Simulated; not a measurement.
The structure below was handed to an optimiser as a first guess. C2H2, multiplicity 1.

```xyz
4

C     -0.5157     0.0540    -0.2741
C      0.5338    -0.0454     0.2694
H     -1.4751     0.1627    -0.7634
H      1.4570    -0.1713     0.7681
```
Charge 0, spin multiplicity 1.

Task: Where does a relaxation with r2SCANh/def2-TZVP, unrestricted take it?

Result: After 4 energy evaluations the energy has fallen by 0.37 kcal/mol and the intended bonds are there. The end point (D∞h): minimum.

Final geometry:
Distances (Å): C1–C2 1.196, C1–H3 1.062, C2–H4 1.062; angles (°): C2–C1–H3 180.0, C1–C2–H4 180.0.

No other multiplicity that converged ends lower. At the end point <S²> = 0.00. Bonds are judged by distance (1.2 times the sum of covalent radii, 1.32 for bridging hydrogen, 1.5 where pieces are held stiffly; atoms across a flat four-ring of two O, N, S or halogen bridges, and doubly bridged s-block atoms, are not joined).
